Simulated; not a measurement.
Species: C7H13, charge 0, multiplicity 2. It need not be the lowest isomer of its formula. SMILES: [CH2]/C(=C\CC)CC
Geometry from a B3LYP-D3(BJ)/def2-TZVP optimisation:
```
C
C 1 1.3805
H 2 1.0804 1 122.32
H 2 1.0816 3 116.92 1 179.91
C 1 1.3918 2 123.50 3 0.50
H 5 1.0858 1 117.38 2 177.22
C 5 1.4926 6 116.34 1 176.81
H 7 1.0915 5 110.71 6 157.22
H 7 1.0944 8 106.40 3 154.31
C 1 1.5168 2 118.55 3 -177.92
H 10 1.0923 1 109.41 2 -31.49
H 10 1.0927 11 106.66 1 118.23
C 10 1.5313 11 109.45 12 118.27
H 13 1.0916 10 110.77 11 62.07
H 13 1.0917 14 107.66 10 -121.30
H 13 1.0919 14 108.18 15 -116.64
C 7 1.5379 8 109.22 9 117.19
H 17 1.0909 7 110.57 8 62.06
H 17 1.0917 18 107.78 7 -121.47
H 17 1.0920 18 108.40 19 -116.72
```
Charge 0, spin multiplicity 2.
Markedly spin-contaminated UHF reference, which strains HF, MP2 and, less, CCSD(T): [CH2]/C(=C\CC)CC.

Quantity: enthalpy of formation at 298 K (from the atomisation energy, B3LYP-D3(BJ)/def2-TZVP harmonic zero-point and thermal terms from the program, and the atoms' enthalpies of formation in the G2/97 table; no spin-orbit terms, and no core term in the frozen-core levels), in kcal/mol. Correlated levels leave the core frozen unless marked. UHF or UKS for open shells. Spin-orbit coupling is left out. No relativistic terms. The coupled-cluster limit lacks core correlation, which all-electron functionals hold. CBS marks a two-point X^-3 extrapolation of the correlation energy; Hartree-Fock from the larger set. [CCSD(T)-MP2]/basis is that difference in the basis named.

```json
[
 {"level": "B3LYP-D4/def2-TZVPD", "program": "unnamed code + dftd4", "enthalpy of formation at 298 K (kcal/mol)": "14.4"}
]
```

Problem. Predict the RI-MP2/CBS(cc-pVTZ,cc-pVQZ)+[CCSD(T)-MP2]/cc-pVTZ result.

Solution. 20.5 kcal/mol
